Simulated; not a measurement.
Molecule: C₂H₅O, net charge 0, doublet state. SMILES: [CH2]OC
Geometry: optimised at B3LYP-D3(BJ)/def2-TZVP.

Wanted: enthalpy of formation at 298 K, in kcal/mol. Terms: open shells spin-unrestricted; no spin-orbit coupling; no dispersion term unless named; non-relativistic; valence correlation only. CBS(X,Y): correlation extrapolated as X^-3; Hartree-Fock from the larger set. [CCSD(T)-MP2]/basis is that difference in the basis named. Ab initio and DFT rows: single points at B3LYP-D3(BJ) geometries, with unscaled harmonic terms from B3LYP/6-31G* at its own minima, enthalpies of formation by atomisation with measured atoms.

```
species  coefficient  E at B3LYP/STO-3G, Eh  E at PBE/def2-TZVPD, Eh  H(298 K) - E, kcal/mol
-------  -----------  ------------------------------  --------------------------------  ----------------------
[CH2]OC           +1                      -152.36162                        -154.23362                   44.97
C atom            -2                       -37.35240                         -37.79605                       -
H atom            -5                        -0.46753                          -0.49962                       -
O atom            -1                       -74.03486                         -75.01069                       -
```

The atoms take no thermal term, since their enthalpies of formation at 0 K are used: the result is the sum of coefficient times E, plus the molecule's thermal term, plus number times (enthalpy of formation minus H(298) - H(0)) over the atoms. Measured values of the atoms (G2/97 table in ASE), kcal/mol:

| atom | number | enthalpy of formation of the gas at 0 K | H(298) - H(0) of the element's standard state |
|---|---|---|---|
| C | 2 | 169.98 | 0.25 |
| H | 5 | 51.63 | 1.01 |
| O | 1 | 58.99 | 1.04 |

Coupled cluster is a level with limits of its own, used here on species with T1 under 0.025 (0.045 for open shells) and stable references: RI-MP2/CBS(cc-pVTZ,cc-pVQZ)+[CCSD(T)-MP2]/cc-pVTZ. Value to compare with, RI-MP2/CBS(cc-pVTZ,cc-pVQZ)+[CCSD(T)-MP2]/cc-pVTZ: 1.0 kcal/mol. 1 Eh = 627.5095 kcal/mol.

Q: Compute it at each level from the table, and compare with RI-MP2/CBS(cc-pVTZ,cc-pVQZ)+[CCSD(T)-MP2]/cc-pVTZ.

A: 
- B3LYP/STO-3G: the sum of coefficient times E is -1.28431 Eh, or -805.92 kcal/mol; the thermal terms add 44.97; the atoms' measured terms add 650.51. Result: -110.4 kcal/mol. Its difference against RI-MP2/CBS(cc-pVTZ,cc-pVQZ)+[CCSD(T)-MP2]/cc-pVTZ is -111.4 kcal/mol.
- PBE/def2-TZVPD: the sum of coefficient times E is -1.13273 Eh, or -710.80 kcal/mol; the thermal terms add 44.97; the atoms' measured terms add 650.51. Result: -15.3 kcal/mol. Its difference against RI-MP2/CBS(cc-pVTZ,cc-pVQZ)+[CCSD(T)-MP2]/cc-pVTZ is -16.3 kcal/mol.
